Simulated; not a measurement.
# Molecular dynamics of FH5SSi

Input file:

```yaml
crystal:
  periodic: [false, false, false]
  atoms:
    - { symbol: Si, position_ang: [-0.18995, 0.031168, -0.104664] }
    - { symbol: H, position_ang: [-0.205327, 0.43643, 1.523833] }
    - { symbol: H, position_ang: [0.921379, -0.905814, 0.221537] }
    - { symbol: H, position_ang: [0.01525, 1.456639, -0.452387] }
    - { symbol: F, position_ang: [-0.659327, -0.645748, -1.525439] }
    - { symbol: S, position_ang: [-2.582597, -0.158822, 0.707046] }
    - { symbol: H, position_ang: [-2.412147, -1.453966, 1.066458] }
    - { symbol: H, position_ang: [-1.322781, 0.26131, 1.511317] }
basis:
  gaussian: { orbitals: def2-SVP }
hamiltonian:
  xc: b3lyp
  dispersion: d4
md:
  timestep: 0.5
  n_steps: 200
  ensemble: nve
  temperature: 300.0
  initial_velocities: maxwell_boltzmann
  seed: 5487
```

Run as:

```bash
$ dft run input.yaml --threads 1 --pin off --max-ram 2048MiB --backend cpu --events-out ev --progress --plain --runs-dir out
```

It starts at the highest image of a converged band. Of that band: Neighbouring images differ by up to 1.8 eV, so the band resolves the path poorly. A vibrational analysis at the climbing image gives one clearly imaginary mode, 1161i cm⁻¹: a first-order saddle point.

Output, in part (step lines, the closing report, with atoms numbered from 0):

```
md step     0: t =     0.00 fs  T =   300.0 K  F+E_penalty+E_count = -21503.77036983 eV  E_kin = 0.232668 eV  conserved = -21503.53770183 eV  (23 SCF iters)
[... lines left out ...]
Total energy: -21505.60195570 eV, -790.3162948514 hartree
Atom 0 at    -0.683170    -0.170027    -0.377767 Å, force    -0.092933    -0.090445     3.547491 eV/Å
Atom 1 at     5.066344     3.240867     9.145726 Å, force     1.043990     0.604199    -1.213305 eV/Å
Atom 2 at     0.151854    -1.106682     0.506625 Å, force    -0.424462     0.423570    -0.476194 eV/Å
Atom 3 at    -0.322780     1.232760    -0.126701 Å, force     0.170322     0.290988    -0.406463 eV/Å
Atom 4 at    -0.303851    -0.633442    -1.840652 Å, force    -0.323374    -0.309229    -1.676228 eV/Å
Atom 5 at    -2.671439    -0.149469     0.625312 Å, force     0.795005    -0.228362    -1.038573 eV/Å
Atom 6 at    -2.658982    -1.483167     0.839639 Å, force    -0.124548    -0.086517     0.049986 eV/Å
Atom 7 at     4.627886     2.987109     9.655296 Å, force    -1.043999    -0.604204     1.213287 eV/Å
Dipole moment:     0.018916    -0.107696     0.095914 e Å
```

The steps, from the saved trajectory:

```
time (fs)  T (K)  potential energy less start (eV)  conserved less start (meV/atom)
        0    300                             0.000                             0.00
        3    192                             0.085                             0.09
        6    191                             0.085                             0.06
        9    285                             0.013                             0.12
       12    683                            -0.296                             0.10
       15   1289                            -0.767                            -0.02
       18   1863                            -1.213                            -0.09
       21   2220                            -1.489                             0.03
       24   2477                            -1.688                             0.12
       27   2716                            -1.874                             0.05
       30   2929                            -2.040                            -0.12
       33   2924                            -2.036                            -0.09
       36   2712                            -1.870                             0.05
       39   2375                            -1.608                             0.12
       42   2198                            -1.472                             0.07
       45   2355                            -1.594                            -0.06
       48   2640                            -1.815                             0.00
       51   2946                            -2.052                             0.03
       54   2982                            -2.080                             0.05
       57   2906                            -2.022                            -0.06
       60   2711                            -1.870                            -0.01
       63   2600                            -1.783                             0.04
       66   2503                            -1.708                             0.11
       69   2419                            -1.644                            -0.01
       72   2242                            -1.506                            -0.03
       75   2085                            -1.384                            -0.02
       78   1924                            -1.258                             0.14
       81   1990                            -1.310                             0.10
       84   2100                            -1.396                             0.01
       87   2303                            -1.555                            -0.10
       90   2367                            -1.603                             0.03
       93   2416                            -1.640                             0.13
       96   2503                            -1.708                             0.09
       99   2641                            -1.816                            -0.06
```

The run went to its last step. The conserved energy stayed within 0.2 meV per atom of its start (net change 0.098 meV per atom), so the integration is sound. The kinetic energy rose, since the run started high on the potential surface and went downhill. It ends in pieces (FH3SSi + H2), so much of that is their flight and rotation, not heat. A run of 0.1 ps of so small a system gives no equilibrium averages. The orbitals stay closed-shell, which can raise the energy where a bond breaks towards radicals; this wasn't checked here.

Between its relaxed ends the band would form Si1–S6, H2–H8 and break Si1–H2, S6–H8. These pairs go: Si1–S6 2.53 → 2.23 Å, H2–H8 1.13 → 0.72 Å, Si1–H2 1.68 → 11.64 Å, S6–H8 1.55 → 12.03 Å. In the last frame they stand as after the step (other bonds may differ from the relaxed reactants and products). It ends as FH3SSi + H2. Pairs count as bonded within 1.25 times the sum of covalent radii (0.12 Å more for H–H).

Last frame:

```xyz
8
Properties=species:S:1:pos:R:3
Si -0.683 -0.170 -0.378
H 5.066 3.241 9.146
H 0.152 -1.107 0.507
H -0.323 1.233 -0.127
F -0.304 -0.633 -1.841
S -2.671 -0.149 0.625
H -2.659 -1.483 0.840
H 4.628 2.987 9.655
```

Run time: 7 min on 1 thread of Arm Neoverse V1, on a shared host, peak memory 0.16 GiB.
